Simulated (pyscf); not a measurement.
HN=SiH₂ (SMILES N=[SiH2]) + H• (SMILES [H]) → [N=SiH₂]• (SMILES [N]=[SiH2]) + H₂ (SMILES [H][H]) (hydrogen abstraction; doublet surface; H–N broken, H–H formed). Optimised with ωB97X-D3(BJ)/def2-SVP in PySCF. Energies in eV from the separated reactants.

```
level                   barrier  reaction energy
----------------------  -------  ---------------
ωB97X-D3(BJ)/def2-TZVP     0.56            +0.25
PBE/def2-TZVP              0.31            +0.28
B3LYP-D3(BJ)/def2-TZVP     0.31            +0.10
M06-2X/def2-TZVP              …            +0.28
ωB97M-D3(BJ)/def2-TZVP        …                …
HF/def2-TZVP               0.89            -0.17
```

Task: Complete the blanks.

Result: 
- M06-2X/def2-TZVP, barrier: 0.63
- ωB97M-D3(BJ)/def2-TZVP, barrier: 0.57
- ωB97M-D3(BJ)/def2-TZVP, reaction energy: +0.27

The functionals in the table span 0.32 eV in this barrier, from B3LYP-D3(BJ) to M06-2X. The same reactants have a lower exit, to [HN=SiH]• + H₂ (barrier +0.16 eV at ωB97M-D3(BJ)/def2-TZVP, against +0.57 eV here). HN=SiH₂ lies 0.79 eV over its isomer H₂N–SiH: [singlet] (electronic energy, ωB97M-D3(BJ)/def2-TZVP). [N=SiH₂]• lies 1.25 eV over its isomer [HN=SiH]• (electronic energy, ωB97M-D3(BJ)/def2-TZVP). This is the saddle that the search found; another between the same sides may lie lower. The angle at the transferred H is 161°.
